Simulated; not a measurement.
PBE against FCI for hydrogen isocyanide. Each level is taken at its own relaxed geometries (where no basis is named, 6-31G; correlated levels with the program's default frozen cores; DFT functionals carry a dispersion term only where D3 is named).

The structure compared is the lowest at FCI among those that both levels reach and that pass the checks made (modes over 15 cm⁻¹, clear bonding, no singlet with degenerate open orbitals and, where defined, T1 under 0.022 for singlets or 0.03 for open shells and <S²> within 0.1 of the pure value). Its geometry at PBE:

```xyz
3

C      1.1207     0.1721    -0.0132
N     -0.0629    -0.0097     0.0006
H     -1.0578    -0.1624     0.0126
```
Charge 0, spin multiplicity 1.

```csv
quantity,HF,PBE,MP2,CCSD(T),FCI
triplet above singlet (kcal/mol),-,100.7,-,-,…
mean N–C bond of the singlet (Å),1.165,1.198,1.203,1.201,…
mean N–H bond of the singlet (Å),0.980,1.007,1.003,1.004,…
highest mode of the singlet (cm⁻¹),4117,3735,3817,3784,…
harmonic zero-point energy of the singlet (kcal/mol),10.96,9.80,9.69,9.63,…
```

### Question
Estimate the withheld FCI values from the levels shown.

### Answer

- triplet above singlet (kcal/mol), FCI: 99.6
- mean N–C bond of the singlet (Å), FCI: 1.202
- mean N–H bond of the singlet (Å), FCI: 1.004
- highest mode of the singlet (cm⁻¹), FCI: 3780
- harmonic zero-point energy of the singlet (kcal/mol), FCI: 9.61

PBE − FCI: triplet above singlet (kcal/mol) +1.1; mean N–C bond of the singlet (Å) -0.005; mean N–H bond of the singlet (Å) +0.002; highest mode of the singlet (cm⁻¹) -46; harmonic zero-point energy of the singlet (kcal/mol) +0.18.

A dash: that level gave no like point that passes the checks.

Energy differences are electronic, without zero-point terms. Open shells are unrestricted. Singlets are restricted at FCI, MP2, CCSD(T). Singlets are unrestricted at PBE, HF. FCI started from a stationary point reached with frozen-core CCSD(T)/6-31G. Only some starts were tried; other isomers or loose complexes may lie lower. Multiplicity 5 is left out (unconverged or unlike at the two levels, or too high above the lowest end found). Modes are matched by rank, not by symmetry. The multiplicity alone is fixed; the levels may sit in different spatial states. 

Full CI is exact within this basis and frozen core, and small bases are far from the limit. Differences are taken before rounding.
Like structures have the same bonds, angles within 12° and torsions within 30°; open shells and d-metal species must also agree within 0.045 Å and 12 % in the top mode, and such a diatomic may not be both longer by over 0.015 Å and stiffer by over 3 % at one level, to screen out the grossest mismatches of electronic state.
FCI: Full CI is exact only within this basis and frozen core, and gives the lowest state of the symmetry of its starting determinant.
Bonds are judged by distance (1.2 times the sum of covalent radii, 1.32 for bridging hydrogen, 1.5 where pieces are held stiffly; atoms across a flat four-ring of two O, N, S or halogen bridges, and doubly bridged s-block atoms, are not joined).
